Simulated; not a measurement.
Job for the program: R-PBE0/def2-TZVPPD on NH3 (SMILES N) with ghost functions, monomers drawn apart or pushed together. Files ending in .json are basis or fitting sets from the Basis Set Exchange.

Input:
```yaml
crystal:
  periodic: [false, false, false]
  atoms:
    - {symbol: N, position_ang: [-0.05692453, 0.16448424, 0.15110072]}
    - {symbol: H, position_ang: [-0.80001703, -0.01164983, -0.51524116]}
    - {symbol: H, position_ang: [0.81461238, 0.16826625, -0.36619049]}
    - {symbol: H, position_ang: [-0.02845037, -0.62286542, 0.79312355]}
basis:
  gaussian:
    orbitals: def2-TZVPPD.json
    ghost_atoms:
      - {symbol: C, position_ang: [-0.41474287, -0.03716728, 4.26602783]}
      - {symbol: O, position_ang: [-0.25712334, -1.18577025, 3.94305757]}
      - {symbol: H, position_ang: [-0.54425373, 0.24786503, 5.32779043]}
      - {symbol: H, position_ang: [-0.43561695, 0.77215817, 3.51598815]}
hamiltonian:
  xc: {name: PBE0}
scf: {lower_state_search: off}
```

It printed:

```
WARN dft: RAYON_NUM_THREADS=1 ignored (pool sized by the plan → 1); use --threads N
Functional definition: PBE0
these checks for a lower state are left out or cut short: stability, starts, cluster_reference, orbital_swaps, neighbouring_geometries, increment
integrals: 0.06 GiB planned
798 factors; their error is unknown
mean field: 0.67 GiB planned
mean field evaluation 1: about -1532.5495 eV, gradient 5.4e1 eV
mean field evaluation 2: about -1526.2946 eV, gradient 7.3e1 eV
mean field evaluation 4: about -1537.9114 eV, gradient 3.5e-1 eV
mean field evaluation 8: about -1537.9132 eV, gradient 8.2e-4 eV
mean field -1537.91320782 eV, -56.5172679522 hartree, gradient 6.4e-6 eV, S^2 0.000000; 0 other end points of the search recorded, 0 dependent functions left out
reference -1537.91323196 eV, -56.5172688396 hartree; 5, 5 occupied and 194, 194 virtual orbitals, 798 factors
Total energy: -1537.91323196 eV, -56.5172688396 hartree
Checks for a lower state left out: stability, starts, cluster_reference, orbital_swaps, neighbouring_geometries, increment
```

The calculation finished and met its thresholds.

Cost: roughly 2.2 core-seconds.
